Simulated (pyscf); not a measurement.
# Substitution at C: `[CH3][C]([F])([F])[F]` + `[Cl]` [doublet] → `[CH3]` [doublet] + `[F][C]([F])([F])[Cl]`

Gas phase, doublet surface, charge 0. Bonds broken: C1–C2. Bonds formed: C2–Cl9. Single points on ωB97X-D3(BJ)/def2-SVP structures (PySCF, gas phase).

Transition state (Å):

```xyz
9

C      0.4142    -0.5443    -0.3862
C     -1.2768     0.4657    -0.3126
F     -1.9809    -0.6064    -0.6181
F     -0.8806     1.2849    -1.2670
F     -1.0814     0.7858     0.9516
H      1.1389     0.2395    -0.1442
H      0.2430    -1.3022     0.3848
H      0.4069    -0.8958    -1.4228
Cl    -3.3252     1.6857    -0.2230
```

One imaginary mode, 2475i cm⁻¹; descent along it reached the two sides named. So large a value is not normal for a carbon atom passing between CH₃ and Cl. It suggests that two electronic states lie close at the saddle, where a single-determinant method gives unreliable curvature, so neither the frequency nor a tunnelling correction from it should be trusted, and the barrier is less certain than usual.

| bond | change | reactant side (Å) | saddle | product side |
|---|---|---|---|---|
| C1–C2 | breaks | 1.504 | 1.971 | 3.5 |
| C2–Cl9 | forms | 3.5 | 2.386 | 1.758 |

Electronic energies relative to the separated reactants (kcal/mol):

| level | barrier | reaction energy | reverse barrier |
|---|---|---|---|
| ωB97X-D3(BJ)/def2-TZVP | 96.2 | +19.5 | 76.7 |
| B3LYP-D3(BJ)/def2-TZVP | 87.3 | +19.1 | 68.2 |
| PBE0-D3(BJ)/def2-TZVP | 89.1 | +17.4 | 71.6 |
| M06-2X/def2-TZVP | 94.2 | +19.9 | 74.3 |
| ωB97M-D3(BJ)/def2-TZVP | 95.3 | +19.2 | 76.1 |
| HF/def2-TZVP | 123.8 | +24.9 | 98.9 |

With ωB97M-D3(BJ)/def2-TZVP energies and thermal terms (ideal gas, 1 atm, RRHO with modes under 100 cm⁻¹ raised to 100, one conformer, R ln 2 for chiral ones without a mode under 150 cm⁻¹), in kcal/mol:

```csv
T (K),ΔH‡,ΔG‡,ΔH,ΔG
298,92.5,99.9,+15.1,+12.6
600,93.1,107.1,+15.4,+9.8
900,93.3,114.0,+15.1,+7.1
1200,93.3,120.9,+14.6,+4.5
```

The same reactants have a lower exit, to H₃C–Cl + F–C•(F)–F (barrier +41.8 kcal/mol at ωB97M-D3(BJ)/def2-TZVP, against +95.3 kcal/mol here). One saddle was located; it need not be the lowest between these sides. The angle at the attacked C is 180°. Left out: orbital degeneracy and the spin-orbit lowering of Cl.
